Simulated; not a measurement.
Predicting a hybrid from its neighbours: C3H7F (1-fluoropropane)

C3H7F has 11 atoms, charge 0, and is taken as a singlet. SMILES: `CCCF`. Geometry: relaxed at PBE0-D4/def2-TZVP. This is one conformer, not always the lowest.

The vertical ionisation energy (to the doublet cation) y, in eV, basis 6-31G(d); a is the functional's share of exact exchange. Programs: an electronic-structure code.

```
functional  program     a  y (eV)
    revPBE  unnamed     0   10.78
    r2SCAN  unnamed     0   11.12
     B3LYP  unnamed   0.2   11.36
      PBE0  unnamed  0.25   11.41
   r2SCAN0  unnamed  0.25       ?
     BHLYP  unnamed   0.5   11.83
```

Q: Fit y = c + s·a to the known rows and predict r2SCAN0.

A: 
1. Means of the 5 rows: a = 0.1900, y = 11.300.
2. Σ(Δa)² = 0.172, Σ(Δa·Δy) = 0.3045, so the slope is 0.3045/0.172 = 1.7703.
3. Intercept: 11.300 − (1.7703) × 0.1900 = 10.964. The largest residual of the fit is 0.18.
4. r2SCAN0: 10.964 + (1.7703) × 0.25 = 11.41 eV.

The run gave 11.58 eV, so the prediction is off by -0.17 eV, within the largest residual. The rows mix families of semi-local functionals, which the line can't see.

Run times: 12 timed runs behind this (inputs of 11 atoms) took 5.1 to 61 s of wall time each (median 17 s), on one thread of Arm Neoverse V1. Launch command of the longest: `dft run molecule.yaml --threads 1 --pin off --max-ram 3480MiB --events-out events.jsonl --progress --plain --runs-dir runs`. The hosts were shared with other jobs. The program was a development build.
